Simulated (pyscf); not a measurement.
H₄O₂Si₂ (SMILES O1[SiH2]O[SiH2]1) + F–CH₂–F (SMILES FCF) → H₃FO₂Si₂ (SMILES F[SiH]1O[SiH2]O1) + H₃C–F (SMILES CF), a four-centre exchange (singlet surface; H–Si, C–F broken, F–Si, C–H formed). Structures and frequencies: ωB97X-D3(BJ)/def2-SVP in PySCF. Energies in kcal/mol from the separated reactants.

Small-basis levels: PySCF, no dispersion term, spherical d functions. AM1 to PM7: differences of heats of formation from MOPAC, which are fitted to 298 K values and so differ in kind from electronic energies by zero-point and thermal terms. GFN2-xTB: tblite. Cost: rough CPU time at the saddle relative to B3LYP/6-31G*, from one job on a shared machine.

| level | barrier | reaction energy | cost |
|---|---|---|---|
| HF/STO-3G | 149.7 | -20.3 | 0.03 |
| HF/6-31G* | 77.3 | -47.5 | 0.1 |
| SVWN5/6-31G* | 39.8 | -45.1 | 1 |
| B3LYP/3-21G | 47.2 | -49.0 | 0.7 |
| B3LYP/LANL2DZ | 58.5 | -40.8 | 0.6 |
| B3LYP/6-31G* | 57.4 | -47.7 | 1 |
| M06-2X/6-31G* | 60.2 | -48.2 | 3 |
| B3LYP/def2-SVP | [?] | -43.1 | 1 |
| GFN2-xTB | 63.2 | -39.9 | – |
| AM1 | [?] | -43.4 | – |
| PM3 | 99.0 | -50.1 | – |
| PM7 | 67.5 | -47.6 | – |
| ωB97M-D3(BJ)/def2-TZVP | [?] | -49.7 | – |

**Question.** What belongs in the gaps?

**Answer.** 
- B3LYP/def2-SVP, barrier: 59.5
- AM1, barrier: 86.3
- ωB97M-D3(BJ)/def2-TZVP, barrier: 58.1

Against the last row the barrier runs from -18.3 (SVWN5/6-31G*) to +91.7 kcal/mol (HF/STO-3G). ωB97M-D3(BJ)/def2-TZVP has limits of its own. On the reactant side the descent ends in a complex of the two reactants (not fully relaxed), 4.4 kcal/mol under the separated species and 64.2 kcal/mol under the saddle at ωB97X-D3(BJ)/def2-TZVP. On the product side the descent ends in a complex of the two products (not fully relaxed), 2.6 kcal/mol under the separated species and 111.1 kcal/mol under the saddle at ωB97X-D3(BJ)/def2-TZVP. H₄O₂Si₂ and H₃FO₂Si₂ are four-membered rings closed by Si–O bonds; the two Si atoms sit close across the ring without a regular bond between them. This is the saddle that the search found; another between the same sides may lie lower.
